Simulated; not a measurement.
in.yaml

```yaml
crystal:
  periodic: [false, false, false]
  atoms:
    - {symbol: N, position_ang: [0.000012, -0.239716, 0.953850]}
    - {symbol: Si, position_ang: [0.000042, -0.027109, -0.589510]}
    - {symbol: O, position_ang: [-0.000001, -0.130416, -2.095112]}
    - {symbol: H, position_ang: [-0.000052, 0.397241, 1.730772]}
basis:
  gaussian: {orbitals: cc-pVDZ}
total_charge: 1
magnetization: {spin_polarized: false, initial_magnetization: 1}
correlation: {method: ccsdtqp, electrons: outside_noble_gas}
accuracy: high
```

```sh
$ dft run in.yaml --threads 1 --pin off --events-out ev --progress --plain --max-ram 2393MiB
```

Problem. How does this run end?

Solution. Refused. The input was made wrong on purpose (a method name that the input doesn't accept), so the run isn't a sound calculation of what was asked.
```
Error: YAML parse error: error: line 12 column 23: unknown variant `ccsdtqp`, expected one of mp2, rpa, ccsd, ccsd_t, bccd, bccd_t, ccsdt, ccsdt_q, ccsdt_q_b, ccsdtq, fci, sc_nevpt2, fic_nevpt4_sd, fic_mrcisd_q, fic_mrcisd_q_relaxed
  --> <input>:12:23
   |
10 | total_charge: 1
11 | magnetization: {spin_polarized: false, initial_magnetization: 1}
12 | correlation: {method: ccsdtqp, electrons: outside_noble_gas}
   |                       ^ unknown variant `ccsdtqp`, expected one of mp2, rpa, ccsd, ccsd_t, bccd, bccd_t, ccsdt, ccsdt_q, ccsdt_q_b, ccsdtq, fci, sc_nevpt2, fic_nevpt4_sd, fic_mrcisd_q, fic_mrcisd_q_relaxed
13 | accuracy: high
   |
```

Time and hardware: the CCSD(T)/cc-pVDZ run behind this (4 atoms in its input) lasted 0.03 s of wall time on one thread of Arm Neoverse V1. The host was shared with other jobs. The program was a development build.
